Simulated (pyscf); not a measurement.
HO–AsH₂ (SMILES O[AsH2]) + HO–SiH₃ (SMILES O[SiH3]) → H₃Si–O–AsH₂ (SMILES [SiH3]O[AsH2]) + H₂O (SMILES O), a four-centre exchange (singlet surface; As–O, H–O broken, As–O, H–O formed). Structures and frequencies: ωB97X-D3(BJ)/def2-SVP in PySCF. Energies in kcal/mol from the separated reactants.

Small-basis levels: PySCF, no dispersion term, spherical d functions. 

Task: Quick BP86/6-31G*+LANL2DZ single points give ΔE‡ = 17.3 kcal/mol and ΔE = -0.3 kcal/mol. What does ωB97M-D3(BJ)/def2-TZVP give, and how far is the quick result from it?

Result: ωB97M-D3(BJ)/def2-TZVP gives ΔE‡ = 27.8 kcal/mol and ΔE = -2.3 kcal/mol. BP86/6-31G*+LANL2DZ lies 10.5 kcal/mol under it in the barrier and 2.0 kcal/mol over it in the reaction energy, so on this step it does not hold to within 3.0 kcal/mol. ωB97M-D3(BJ)/def2-TZVP has limits of its own. On the reactant side the descent ends in a complex (not fully relaxed), 7.0 kcal/mol under the separated species and 34.3 kcal/mol under the saddle at ωB97X-D3(BJ)/def2-TZVP. On the product side the descent ends in a complex, 4.9 kcal/mol under the separated species and 36.2 kcal/mol under the saddle at ωB97X-D3(BJ)/def2-TZVP. H₃Si–O–AsH₂ lies 10.7 kcal/mol over its isomer HO–SiH₂–AsH₂ (electronic energy, ωB97M-D3(BJ)/def2-TZVP). Another saddle between the same species, by other bonds, lies lower (21.7 kcal/mol against 27.8 kcal/mol at ωB97M-D3(BJ)/def2-TZVP). In the def2 sets elements up to Kr have no core potential.
